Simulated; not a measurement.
# CO2+ (doublet): energies up the ladder

The task, for CO2+ (doublet): energies up the ladder. Charge +1. Spin multiplicity 2.

Computed with an electronic-structure code (the levels named in each step, unless a step's input says otherwise).

## (1) Starting point

Bond lengths: O1–C2 1.144 Å, C2–O3 1.144 Å. Angles: O1–C2–O3 180.0°.

Structure file:

```xyz
3

O     0.0000    0.0000   -1.1437
C     0.0000    0.0000    0.0000
O     0.0000    0.0000    1.1437
```

## (2) A rough first relaxation, PBE-D4/def2-SVP

Contents of input.yaml:

```yaml
crystal:
  periodic: [false, false, false]
  atoms:
    - { symbol: O, position_ang: [0.0, 0.0, -1.14365] }
    - { symbol: C, position_ang: [0.0, 0.0, 0.0] }
    - { symbol: O, position_ang: [0.0, 0.0, 1.14365] }
magnetization:
  spin_polarized: true
  initial_magnetization: 1
total_charge: 1
basis:
  gaussian: { orbitals: def2-SVP }
hamiltonian:
  xc: pbe
  dispersion: d4
relax:
  f_tol: 0.03
  max_steps: 200
```

On the command line:

```bash
dft run input.yaml --threads 2 --pin off --max-ram 5120MiB --backend cpu --events-out ev --progress --plain --runs-dir out
```

The program printed, shortened:

```text
Warning: RAYON_NUM_THREADS=2 ignored (pool sized by the plan → 2); use --threads N
[...]
Functional definition: PBE
[...]
444 factors; their error is unknown
[...]
mean field -5108.97095902 eV, -187.7512197592 hartree, gradient 4.3e-5 eV, S^2 0.759915; 2 other end points of the search recorded, 0 dependent functions left out
[...]
reference -5108.97097148 eV, -187.7512202169 hartree; 11, 10 occupied and 31, 32 virtual orbitals, 444 factors
relax step   1: F+E_penalty+E_count = -5108.99113213 eV  Δ(F+E_penalty+E_count) = +0.000e0 eV  max|allowed force component| = 4.643e0 eV/Å  Δτ_max = 0.0000 Å  (44 SCF iters, accepted)
[...]
relax step   3: F+E_penalty+E_count = -5109.17426640 eV  Δ(F+E_penalty+E_count) = -1.407e-3 eV  max|allowed force component| = 3.443e-2 eV/Å  Δτ_max = 0.0035 Å  (26 SCF iters, accepted)
[...]
relax step   4: F+E_penalty+E_count = -5109.17427865 eV  Δ(F+E_penalty+E_count) = -1.224e-5 eV  max|allowed force component| = 2.991e-4 eV/Å  Δτ_max = 0.0004 Å  (20 SCF iters, accepted)
444 factors; their error is unknown
[...]
mean field -5109.15421235 eV, -187.7579541947 hartree, gradient 1.9e-5 eV, S^2 0.762417; 3 other end points of the search recorded, 0 dependent functions left out
[...]
reference -5109.15422505 eV, -187.7579546616 hartree; 11, 10 occupied and 31, 32 virtual orbitals, 444 factors
Total energy: -5109.17429136 eV, -187.7586920846 hartree
Atom 0 at     0.000000    -0.000000    -1.185072 Å, force    -0.000000    -0.000000    -0.000299 eV/Å
Atom 1 at     0.000000     0.000000     0.000000 Å, force     0.000000     0.000000     0.000000 eV/Å
Atom 2 at    -0.000000    -0.000000     1.185072 Å, force    -0.000000    -0.000000     0.000299 eV/Å
Dipole moment:    -0.000000    -0.000000     0.000000 e Å
```

It took 4.8 s on 2 threads of Intel Xeon at 2.50GHz (Skylake/Cascade Lake), shared host; peak memory 0.11 GiB.

The steps of the relaxation:

```csv
step,E - E(step 1) (eV),largest force component (eV/Å)
1,0.0000,4.6432
2,-0.1817,0.3738
3,-0.1831,0.0344
4,-0.1831,0.0003
```

Step 1 is the start.

Before: Bond lengths: O1–C2 1.144 Å, C2–O3 1.144 Å. Angles: O1–C2–O3 180.0°.

After: Bond lengths: O1–C2 1.185 Å, C2–O3 1.185 Å. Angles: O1–C2–O3 180.0°.

## (3) Relaxation, PBE0-D4/def2-TZVPP

Contents of input.yaml:

```yaml
crystal:
  periodic: [false, false, false]
  atoms:
    - { symbol: O, position_ang: [0.0, 0.0, -1.18507167] }
    - { symbol: C, position_ang: [0.0, 0.0, 0.0] }
    - { symbol: O, position_ang: [0.0, 0.0, 1.18507167] }
magnetization:
  spin_polarized: true
  initial_magnetization: 1
total_charge: 1
basis:
  gaussian: { orbitals: def2-TZVPP }
hamiltonian:
  xc: pbe0
  dispersion: d4
relax:
  f_tol: 0.002
  max_steps: 150
```

On the command line:

```bash
dft run input.yaml --threads 2 --pin off --max-ram 5120MiB --backend cpu --events-out ev --progress --plain --runs-dir out
```

The program printed, shortened:

```text
Warning: RAYON_NUM_THREADS=2 ignored (pool sized by the plan → 2); use --threads N
[...]
Functional definition: PBE0
[...]
482 factors; their error is unknown
[...]
mean field -5114.68033118 eV, -187.9610353161 hartree, gradient 1.6e-5 eV, S^2 0.791540; 0 other end points of the search recorded, 0 dependent functions left out
[...]
reference -5114.68034365 eV, -187.9610357741 hartree; 11, 10 occupied and 82, 83 virtual orbitals, 482 factors
relax step   1: F+E_penalty+E_count = -5114.69666280 eV  Δ(F+E_penalty+E_count) = +0.000e0 eV  max|allowed force component| = 1.627e0 eV/Å  Δτ_max = 0.0000 Å  (30 SCF iters, accepted)
[...]
relax step   4: F+E_penalty+E_count = -5114.72413268 eV  Δ(F+E_penalty+E_count) = -4.363e-7 eV  max|allowed force component| = 4.300e-3 eV/Å  Δτ_max = 0.0001 Å  (22 SCF iters, accepted)
[...]
relax step   5: F+E_penalty+E_count = -5114.72413285 eV  Δ(F+E_penalty+E_count) = -1.776e-7 eV  max|allowed force component| = 9.099e-7 eV/Å  Δτ_max = 0.0000 Å  (22 SCF iters, accepted)
482 factors; their error is unknown
mean field -5114.70777296 eV, -187.9620437829 hartree, gradient 9.5e-6 eV, S^2 0.787649; 1 other end points of the search recorded, 0 dependent functions left out
[...]
reference -5114.70778523 eV, -187.9620442338 hartree; 11, 10 occupied and 82, 83 virtual orbitals, 482 factors
Total energy: -5114.72414512 eV, -187.9626454488 hartree
Atom 0 at     0.000000     0.000000    -1.168508 Å, force    -0.000000    -0.000000    -0.000001 eV/Å
Atom 1 at     0.000000    -0.000000    -0.000000 Å, force     0.000000    -0.000000    -0.000000 eV/Å
Atom 2 at    -0.000000     0.000000     1.168508 Å, force    -0.000000     0.000000     0.000001 eV/Å
Dipole moment:    -0.000000     0.000000     0.000000 e Å
```

Run time: 12 s. Hardware: 2 threads of Intel Xeon at 2.50GHz (Skylake/Cascade Lake), shared host; peak memory 0.16 GiB.

Relaxation path:

| step | energy from step 1 (eV) | largest force component (eV/Å) |
| --- | --- | --- |
| 1 | 0.0000 | 1.6265 |
| 2 | -0.0271 | 0.1980 |
| 3 | -0.0275 | 0.0080 |
| 4 | -0.0275 | 0.0043 |
| 5 | -0.0275 | 0.0000 |

Step 1 is the start.

Before: Bond lengths: O1–C2 1.185 Å, C2–O3 1.185 Å. Angles: O1–C2–O3 180.0°.

After: Bond lengths: O1–C2 1.169 Å, C2–O3 1.169 Å. Angles: O1–C2–O3 180.0°.

## (4) Frequencies, PBE0-D4/def2-TZVPP

Contents of input.yaml:

```yaml
crystal:
  periodic: [false, false, false]
  atoms:
    - { symbol: O, position_ang: [0.0, 0.0, -1.16850827] }
    - { symbol: C, position_ang: [0.0, 0.0, 0.0] }
    - { symbol: O, position_ang: [0.0, 0.0, 1.16850827] }
magnetization:
  spin_polarized: true
  initial_magnetization: 1
total_charge: 1
basis:
  gaussian: { orbitals: def2-TZVPP }
hamiltonian:
  xc: pbe0
  dispersion: d4
phonons: {}
```

On the command line:

```bash
dft run input.yaml --threads 2 --pin off --max-ram 5120MiB --backend cpu --events-out ev --progress --plain --runs-dir out
```

The program printed, shortened:

```text
Warning: RAYON_NUM_THREADS=2 ignored (pool sized by the plan → 2); use --threads N
[...]
[... 1 set-up line as earlier in the session ...]
[...]
482 factors; their error is unknown
[...]
mean field -5114.70777296 eV, -187.9620437829 hartree, gradient 1.4e-5 eV, S^2 0.787649; 0 other end points of the search recorded, 0 dependent functions left out
[...]
reference -5114.70778523 eV, -187.9620442338 hartree; 11, 10 occupied and 82, 83 virtual orbitals, 482 factors
[...]
482 factors; their error is unknown
mean field -5114.70776694 eV, -187.9620435618 hartree, gradient 2.7e-6 eV, S^2 0.787650; 0 other end points of the search recorded, 0 dependent functions left out
[...]
reference -5114.70777922 eV, -187.9620440127 hartree; 11, 10 occupied and 82, 83 virtual orbitals, 482 factors
[...]
482 factors; their error is unknown
[...]
482 factors; their error is unknown
mean field -5114.70757196 eV, -187.9620363961 hartree, gradient 8.3e-7 eV, S^2 0.787619; 0 other end points of the search recorded, 0 dependent functions left out
[...]
reference -5114.70758423 eV, -187.9620368471 hartree; 11, 10 occupied and 82, 83 virtual orbitals, 482 factors
[...]
482 factors; their error is unknown
mean field -5114.70757196 eV, -187.9620363961 hartree, gradient 8.3e-7 eV, S^2 0.787619; 0 other end points of the search recorded, 0 dependent functions left out
[...]
reference -5114.70758423 eV, -187.9620368471 hartree; 11, 10 occupied and 82, 83 virtual orbitals, 482 factors
Total energy: -5114.72414512 eV, -187.9626454488 hartree
Atom 0 at     0.000000     0.000000    -1.168508 Å, force    -0.000000    -0.000000     0.000001 eV/Å
Atom 1 at     0.000000     0.000000     0.000000 Å, force     0.000000    -0.000000    -0.000000 eV/Å
Atom 2 at     0.000000     0.000000     1.168508 Å, force    -0.000000     0.000000    -0.000001 eV/Å
Dipole moment:    -0.000000    -0.000000    -0.000000 e Å
Vibrations: 489.74 592.78 1330.05 1415.33 cm⁻¹, zero-point energy 0.237300 eV
```

It took 23 s on 2 threads of Intel Xeon at 2.50GHz (Skylake/Cascade Lake), shared host; peak memory 0.15 GiB.

Harmonic frequencies (cm⁻¹; negative: imaginary): 490, 593, 1330, 1415.

## (5) Single point, PBE-D4/def2-TZVPP

Changes to input.yaml since step 4:

```diff
@@ -13,4 +13,3 @@
 hamiltonian:
-  xc: pbe0
+  xc: pbe
   dispersion: d4
-phonons: {}
```

On the command line:

```bash
dft run input.yaml --threads 2 --pin off --max-ram 5120MiB --backend cpu --events-out ev --progress --plain --runs-dir out
```

The program printed:

```text
Warning: RAYON_NUM_THREADS=2 ignored (pool sized by the plan → 2); use --threads N
Engine: dft, x86_64-unknown-linux-gnu
[... 1 set-up line as earlier in the session ...]
  parameter kappa = 0.804
  parameter beta = 0.06672455060314922
  exchange = pbe_x(kappa = kappa, mu = beta*pi^2/3)
  correlation = pbe_c(beta = beta)
482 factors; their error is unknown
mean field evaluation 1: about -5108.5820 eV, gradient 4.8e1 eV
mean field evaluation 2: about -5096.9752 eV, gradient 7.5e1 eV
mean field evaluation 4: about -5115.1489 eV, gradient 1.2e0 eV
mean field evaluation 8: about -5115.1526 eV, gradient 9.7e-3 eV
mean field evaluation 16: about -5114.9916 eV, gradient 6.8e0 eV
mean field -5115.15263003 eV, -187.9783919785 hartree, gradient 5.1e-6 eV, S^2 0.761481; 1 other end points of the search recorded, 0 dependent functions left out
reference -5115.15264666 eV, -187.9783925899 hartree; 11, 10 occupied and 82, 83 virtual orbitals, 482 factors
Total energy: -5115.17275740 eV, -187.9791316460 hartree
```

Wall time 2.5 s (2 threads of Intel Xeon at 2.50GHz (Skylake/Cascade Lake), shared host); peak memory 0.13 GiB.

## (6) Single point, r2SCAN-D4/def2-TZVPP

Changes to input.yaml since step 5:

```diff
@@ -13,3 +13,3 @@
 hamiltonian:
-  xc: pbe
+  xc: r2scan
   dispersion: d4
```

On the command line:

```bash
dft run input.yaml --threads 2 --pin off --max-ram 5120MiB --backend cpu --events-out ev --progress --plain --runs-dir out
```

The program printed:

```text
Warning: RAYON_NUM_THREADS=2 ignored (pool sized by the plan → 2); use --threads N
[... 1 set-up line as earlier in the session ...]
Functional definition: r2SCAN
  parameter k0 = 0.174
  parameter k1 = 0.065
  parameter a1 = 4.9479
  exchange = r2scan_x(k0 = k0, k1 = k1, a1 = a1)
  correlation = r2scan_c
482 factors; their error is unknown
mean field evaluation 1: about -5112.3454 eV, gradient 4.4e1 eV
mean field evaluation 2: about -5105.0036 eV, gradient 6.3e1 eV
mean field evaluation 4: about -5117.8560 eV, gradient 1.1e0 eV
mean field evaluation 8: about -5117.8665 eV, gradient 3.9e-2 eV
mean field evaluation 16: about -5117.5232 eV, gradient 8.6e0 eV
mean field -5117.86655164 eV, -188.0781267583 hartree, gradient 2.5e-5 eV, S^2 0.782554; 1 other end points of the search recorded, 0 dependent functions left out
reference -5117.86655670 eV, -188.0781269441 hartree; 11, 10 occupied and 82, 83 virtual orbitals, 482 factors
Total energy: -5117.87110968 eV, -188.0782942629 hartree
```

Wall time 4.4 s (2 threads of Intel Xeon at 2.50GHz (Skylake/Cascade Lake), shared host); peak memory 0.16 GiB.

## (7) Single point, B3LYP-D4/def2-TZVPP

Changes to input.yaml since step 6:

```diff
@@ -13,3 +13,3 @@
 hamiltonian:
-  xc: r2scan
+  xc: { name: B3LYP }
   dispersion: d4
```

On the command line:

```bash
dft run input.yaml --threads 2 --pin off --max-ram 5120MiB --backend cpu --events-out ev --progress --plain --runs-dir out
```

The program printed:

```text
Warning: RAYON_NUM_THREADS=2 ignored (pool sized by the plan → 2); use --threads N
[... 1 set-up line as earlier in the session ...]
Functional definition: B3LYP
  parameter a0 = 0.2
  parameter ax = 0.72
  parameter ac = 0.81
  exchange = (1 - a0 - ax)*slater_x + ax*b88_x + a0*exact_x
  correlation = (1 - ac)*vwn_rpa_c + ac*lyp_c
482 factors; their error is unknown
mean field evaluation 1: about -5114.5614 eV, gradient 4.4e1 eV
mean field evaluation 2: about -5108.1462 eV, gradient 6.2e1 eV
mean field evaluation 4: about -5120.1583 eV, gradient 9.6e-1 eV
mean field evaluation 8: about -5120.1815 eV, gradient 1.8e-2 eV
mean field evaluation 16: about -5120.1815 eV, gradient 1.3e-5 eV
mean field -5120.18151207 eV, -188.1631999849 hartree, gradient 1.3e-5 eV, S^2 0.778986; 0 other end points of the search recorded, 0 dependent functions left out
reference -5120.18163962 eV, -188.1632046722 hartree; 11, 10 occupied and 82, 83 virtual orbitals, 482 factors
Total energy: -5120.21427603 eV, -188.1644040382 hartree
```

Run time: 2.4 s. Hardware: 2 threads of Intel Xeon at 2.50GHz (Skylake/Cascade Lake), shared host; peak memory 0.14 GiB.

(Continued in part 2 of 2.)
